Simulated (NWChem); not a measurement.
acetic acid (C2H4O2); SMILES CC(=O)O

```xyz
8

C     -0.0342     1.3883     0.0000
C      0.1062    -0.1045     0.0000
O     -1.0893    -0.7160     0.0000
O      1.1418    -0.7142     0.0000
H      0.9582     1.8512     0.0000
H     -0.6027     1.7099    -0.8848
H     -0.6027     1.7099     0.8848
H     -0.9060    -1.6682     0.0000
```
Atoms are numbered in this order, from 1.

All runs: NWChem. Pople sets run with spherical d functions. Geometry: optimised at PBE0/def2-SVP. Atomic charges in e: unrestrained fits to the electrostatic potential beside Mulliken populations; buried atoms are poorly determined by the fit.

For level B3LYP/def2-SVP:

```
Property     Value
-----------  -----
Mulliken C1   0.02
ESP C2        0.77
Mulliken C2   0.07
Mulliken O3  -0.18
Mulliken O4  -0.22
```

Task: Estimate the same quantities for level Hartree-Fock/6-31G*.

Result: The Mulliken C1 is -0.59 and the ESP C2 is 0.89. The Mulliken C2 is 0.79, the Mulliken O3 is -0.74 and the Mulliken O4 is -0.57.
